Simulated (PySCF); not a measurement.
# C6H12 (2-hexene) at 5 levels

We compute a comparison of 5 runs (B2PLYP/6-31G*, B3LYP/6-31G*, BHLYP/6-31G*, PBE0/6-31G*, wB97X/6-31G*) of C6H12 (2-hexene). The job is set up through a Python script.

The results are computed with PySCF 2.14.0.

1 further run of the same task is left out (set aside as unsound or not needed).

### Step 1. The system as given

C6H12 has 18 atoms, charge 0, and is taken as a singlet. SMILES: `C/C=C/CCC`. Geometry: relaxed at GFN2-xTB. This is one conformer, not always the lowest.

Some bond lengths: C1–C2 1.493 Å, C2–C3 1.322 Å, C3–C4 1.495 Å, C4–C5 1.533 Å, C5–C6 1.523 Å, C1–H7 1.090 Å, C1–H8 1.090 Å, C1–H9 1.088 Å, C2–H10 1.083 Å, C3–H11 1.083 Å, C4–H12 1.094 Å, C4–H13 1.092 Å, C5–H14 1.092 Å, C5–H15 1.093 Å, C6–H16 1.088 Å, C6–H17 1.088 Å. Some angles: C1–C2–C3 124.9°, C2–C3–C4 124.9°, C3–C4–C5 111.6°, C4–C5–C6 111.8°, C1–C2–H10 115.3°, C3–C2–H10 119.8°, C2–C1–H7 110.2°, C2–C1–H8 110.3°, C2–C1–H9 111.0°, C2–C3–H11 119.8°.

### Step 2. A single-point energy at B2PLYP/6-31G(d) (spherical functions) (run 1)

Contents of job.py:

```python
from pyscf import gto, dft, mp

molecule = gto.M(
    atom='''
C    0.394820   0.137400   2.830940
C   -0.090830  -0.435680   1.540880
C    0.618160  -0.496460   0.426770
C    0.129090  -1.060720  -0.868860
C    0.125150  -0.003660  -1.978870
C   -0.848160   1.129170  -1.678720
H   -0.263120   0.943160   3.156780
H    0.390890  -0.625630   3.609560
H    1.404460   0.528640   2.728860
H   -1.101660  -0.824060   1.557780
H    1.628590  -0.106560   0.408910
H    0.784830  -1.883060  -1.170840
H   -0.879300  -1.459810  -0.742490
H    1.132850   0.403080  -2.091020
H   -0.149420  -0.479060  -2.923420
H   -0.579120   1.622510  -0.747320
H   -1.861050   0.744220  -1.580240
H   -0.836190   1.866520  -2.478700
''',
    verbose=4,
    spin=0,
    basis='6-31g*',
    charge=0,
    max_memory=1860,
)

myscf = dft.RKS(molecule)
myscf.xc = '0.53*HF + 0.47*B88, 0.73*LYP'
myscf.conv_tol = 1e-10
myscf.grids.level = 5
myscf.kernel()
if not myscf.converged:
    myscf = myscf.newton().run(myscf.mo_coeff, myscf.mo_occ)

pt = mp.MP2(myscf, frozen=6).run()
etot = myscf.e_tot + 0.27 * pt.e_corr
print('PT2 part  %.8f' % (0.27 * pt.e_corr))
print('E = %.10f Eh' % etot)
```

Command:

```console
OMP_NUM_THREADS=1 python job.py
```

Log:

```text
PySCF version 2.14.0

[... 88 lines left out ...]
converged SCF energy = -235.274170089181
[... 1 line left out ...]
******** <class 'pyscf.mp.mp2.RMP2'> ********
nocc = 18, nmo = 102
frozen orbitals 6
E(RMP2) = -236.217160100766  E_corr = -0.942990011585596
E(SCS-RMP2) = -236.211552409523  E_corr = -0.937382320342189
E_corr(same-spin) = -0.224083492569838
E_corr(oppo-spin) = -0.718906519015759
PT2 part  -0.25460730
E = -235.5287773923 Eh
```

It took 50 s on 1 thread of Intel Xeon at 2.70GHz, shared host; peak memory 0.59 GiB.

### Step 3. The energy at B3LYP/6-31G(d) (spherical functions) (run 2)

Contents of calc.py:

```python
from pyscf import gto, dft

mol = gto.M(
    atom='''
C    0.394820   0.137400   2.830940
C   -0.090830  -0.435680   1.540880
C    0.618160  -0.496460   0.426770
C    0.129090  -1.060720  -0.868860
C    0.125150  -0.003660  -1.978870
C   -0.848160   1.129170  -1.678720
H   -0.263120   0.943160   3.156780
H    0.390890  -0.625630   3.609560
H    1.404460   0.528640   2.728860
H   -1.101660  -0.824060   1.557780
H    1.628590  -0.106560   0.408910
H    0.784830  -1.883060  -1.170840
H   -0.879300  -1.459810  -0.742490
H    1.132850   0.403080  -2.091020
H   -0.149420  -0.479060  -2.923420
H   -0.579120   1.622510  -0.747320
H   -1.861050   0.744220  -1.580240
H   -0.836190   1.866520  -2.478700
''',
    max_memory=1860,
    charge=0,
    verbose=4,
    basis='6-31g*',
)

mf = dft.RKS(mol, xc='b3lyp')
mf.conv_tol = 1e-10
mf.grids.level = 5
mf.kernel()
if not mf.converged:
    mf = mf.newton().run(mf.mo_coeff, mf.mo_occ)

e_tot = mf.e_tot
print('E(%s) = %.9f' % ('B3LYP', e_tot))
```

Command:

```console
OMP_NUM_THREADS=1 python calc.py
```

Log:

```text
PySCF version 2.14.0

[... 86 lines left out ...]
converged SCF energy = -235.847696911314
E(B3LYP) = -235.847696911
```

Wall time 58 s (1 thread of Intel Xeon at 2.70GHz, shared host); peak memory 0.59 GiB.

### Step 4. The energy at BHLYP/6-31G(d) (spherical functions) (run 3)

Contents of run.py:

```python
# 2-hexene
from pyscf import gto, dft

mol = gto.Mole()
mol.atom = '''
C      0.746102     0.259648     5.349701
C     -0.171644    -0.823316     2.911841
C      1.168153    -0.938173     0.806478
C      0.243945    -2.004470    -1.641907
C      0.236499    -0.006916    -3.739522
C     -1.602790     2.133822    -3.172321
H     -0.497225     1.782314     5.965450
H      0.738675    -1.182269     6.821080
H      2.654045     0.998985     5.156798
H     -2.081836    -1.557248     2.943778
H      3.077589    -0.201369     0.772728
H      1.483114    -3.558468    -2.212567
H     -1.661636    -2.758641    -1.403103
H      2.140776     0.761711    -3.951455
H     -0.282363    -0.905292    -5.524463
H     -1.094378     3.066100    -1.412230
H     -3.516875     1.406372    -2.986221
H     -1.580170     3.527212    -4.684064
'''
mol.max_memory = 1860
mol.verbose = 3
mol.charge = 0
mol.basis = '6-31g*'
mol.unit = 'bohr'
mol.build()

ks = dft.RKS(mol, xc='bhandhlyp')
ks.grids.level = 5
ks.conv_tol = 1e-10
ks.kernel()
if not ks.converged:
    ks = ks.newton().run(ks.mo_coeff, ks.mo_occ)

energy = ks.e_tot
print('E = %.10f Eh' % energy)
```

Command:

```console
OMP_NUM_THREADS=1 python run.py
```

Log:

```text
converged SCF energy = -235.687516309185
E = -235.6875163092 Eh
```

Wall time 46 s (1 thread of Intel Xeon at 2.70GHz, shared host); peak memory 0.59 GiB.

Run 4 isn't shown in full; the table further down has it.

### Step 5. The energy at wB97X/6-31G(d) (spherical functions) (run 5)

Contents of input.py:

```python
# 2-hexene
from pyscf import gto, dft

mol = gto.M(
    atom=[
    ('C', (0.394820, 0.137400, 2.830940)),
    ('C', (-0.090830, -0.435680, 1.540880)),
    ('C', (0.618160, -0.496460, 0.426770)),
    ('C', (0.129090, -1.060720, -0.868860)),
    ('C', (0.125150, -0.003660, -1.978870)),
    ('C', (-0.848160, 1.129170, -1.678720)),
    ('H', (-0.263120, 0.943160, 3.156780)),
    ('H', (0.390890, -0.625630, 3.609560)),
    ('H', (1.404460, 0.528640, 2.728860)),
    ('H', (-1.101660, -0.824060, 1.557780)),
    ('H', (1.628590, -0.106560, 0.408910)),
    ('H', (0.784830, -1.883060, -1.170840)),
    ('H', (-0.879300, -1.459810, -0.742490)),
    ('H', (1.132850, 0.403080, -2.091020)),
    ('H', (-0.149420, -0.479060, -2.923420)),
    ('H', (-0.579120, 1.622510, -0.747320)),
    ('H', (-1.861050, 0.744220, -1.580240)),
    ('H', (-0.836190, 1.866520, -2.478700)),
],
    verbose=4,
    basis='6-31g*',
    spin=0,
    max_memory=1860,
)

calc0 = dft.RKS(mol, xc='wb97x')
calc0.grids.level = 5
calc0.conv_tol = 1e-10
calc0.kernel()
if not calc0.converged:
    calc0 = calc0.newton().run(calc0.mo_coeff, calc0.mo_occ)

e_tot = calc0.e_tot
print('E(%s) = %.9f' % ('WB97X', e_tot))
```

Command:

```console
OMP_NUM_THREADS=1 python input.py
```

Log:

```text
PySCF version 2.14.0

[... 85 lines left out ...]
converged SCF energy = -235.781212513118
E(WB97X) = -235.781212513
```

Wall time 85 s (1 thread of Intel Xeon at 2.70GHz, shared host); peak memory 0.59 GiB.

### Step 6. Overview of the runs

```tsv
run	level	frozen core orbitals	energy (Eh)	dipole moment (D)	HOMO energy (eV)	LUMO energy (eV)	wall time
1	B2PLYP/6-31G* (spherical functions)	6	-235.528777	0.08	-7.59	2.77	50 s
2	B3LYP/6-31G* (spherical functions)	–	-235.847697	0.09	-6.42	1.01	58 s
3	BHLYP/6-31G* (spherical functions)	–	-235.687516	0.08	-7.67	2.42	46 s
4	PBE0/6-31G* (spherical functions)	–	-235.547001	0.08	-6.68	1.19	50 s
5	wB97X/6-31G* (spherical functions)	–	-235.781213	0.08	-9.04	3.47	85 s
```

### Step 7. What came out

| quantity | value |
| --- | --- |
| run 5: total energy | -235.78121 Eh |
| run 5: dipole moment | 0.08 D |
| run 5: HOMO energy | -9.04 eV |
| run 5: LUMO energy | 3.47 eV |
| run 5: HOMO–LUMO gap | 12.51 eV |

**Reading.** The dipole moment (its size) runs from 0.08 D (wB97X/6-31G*) to 0.09 D (B3LYP/6-31G*). The HOMO–LUMO gap runs from 7.43 eV (B3LYP/6-31G*) to 12.51 eV (wB97X/6-31G*). Totals of different functionals can't be ranked against each other. All runs together took 4.8 min, the longest 85 s.
